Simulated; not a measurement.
in.yaml

```yaml
crystal:
  periodic: [false, false, false]
  atoms:
    - {symbol: P, position_ang: [0.000000, 0.000000, 0.000000]}
    - {symbol: As, position_ang: [0.000000, 0.000000, 4.356000]}
basis:
  gaussian: {orbitals: cc-pVDZ}
magnetization: {spin_polarized: true, initial_magnetization: 0}
hamiltonian: {xc: {name: B3LYP}}
correlation: {method: ccsd_t, electrons: outside_noble_gas}
output: {forces: true}
```

```sh
$ dft run in.yaml --threads 1 --pin off --events-out ev --progress --plain --max-ram 2393MiB
```

Log:

```
524 factors; integrals over basis functions are off by at most 9.9e-5 eV
mean field evaluation 1: about -70090.9651 eV, gradient 5.0e1 eV
mean field evaluation 2: about -70090.9682 eV, gradient 5.0e1 eV
mean field evaluation 4: about -70060.6134 eV, gradient 5.1e1 eV
mean field evaluation 8: about -70122.4663 eV, gradient 1.7e0 eV
mean field evaluation 16: about -70126.4894 eV, gradient 1.0e-1 eV
mean field evaluation 32: about -70126.4899 eV, gradient 7.8e-6 eV
mean field evaluation 64: about -70117.0859 eV, gradient 2.1e1 eV
mean field evaluation 96: about -70123.0945 eV, gradient 2.7e0 eV
mean field -70126.48994238 eV, -2577.1009719403 hartree, gradient 5.1e-6 eV, S^2 2.948477; 2 other end points of the search recorded, 0 dependent functions left out
19 core orbitals not correlated: weight in the atoms' cores, before any rotation towards them, 1.000 or more for the frozen orbitals, at most 0.000 for the correlated occupied ones
reference -70065.65302600 eV, -2574.8652565002 hartree; 5, 5 occupied and 21, 21 virtual orbitals, 524 factors
second order -3.26261875 eV of doubles, -0.08978251 eV of singles
cycle   1  -4.02379694 eV  change   -6.7e-1 eV  update   5.9e-2
cycle   2  -4.21539507 eV  change   -1.9e-1 eV  update   1.8e-2
cycle   3  -4.22445483 eV  change   -9.1e-3 eV  update   3.8e-3
cycle   4  -4.22583775 eV  change   -1.4e-3 eV  update   1.9e-3
cycle   5  -4.22620690 eV  change   -3.7e-4 eV  update   7.0e-4
cycle   6  -4.22608812 eV  change    1.2e-4 eV  update   2.0e-4
cycle   7  -4.22607626 eV  change    1.2e-5 eV  update   1.3e-4
cycle   8  -4.22613125 eV  change   -5.5e-5 eV  update   7.7e-5
cycle   9  -4.22608780 eV  change    4.3e-5 eV  update   3.2e-5
cycle  10  -4.22609930 eV  change   -1.1e-5 eV  update   2.0e-5
cycle  11  -4.22609762 eV  change    1.7e-6 eV  update   1.5e-5
cycle  12  -4.22610280 eV  change   -5.2e-6 eV  update   1.0e-5
cycle  13  -4.22609752 eV  change    5.3e-6 eV  update   5.8e-6
cycle  14  -4.22609638 eV  change    1.1e-6 eV  update   3.3e-6
cycle  15  -4.22609836 eV  change   -2.0e-6 eV  update   2.3e-6
cycle  16  -4.22609840 eV  change   -3.3e-8 eV  update   1.4e-6
perturbative correction -0.04990080 eV, -0.0018338205 hartree
the calculation of the forces begins
Total energy: -70069.92902520 eV, -2575.0223965723 hartree
Atom 0 at     0.000000     0.000000     0.000000 Å, force     0.000000     0.000000     0.039838 eV/Å
Atom 1 at     0.000000     0.000000     4.356000 Å, force    -0.000000    -0.000000    -0.039838 eV/Å
Dipole moment:     0.000000    -0.000000     0.002498 e Å
```

Forces (eV/Å):
```
P    0.000  0.000  0.040
As   0.000  0.000 -0.040
```

Ran on 1 thread of AMD EPYC 7B13, shared host: 6 s wall, 0.18 GiB peak host memory.
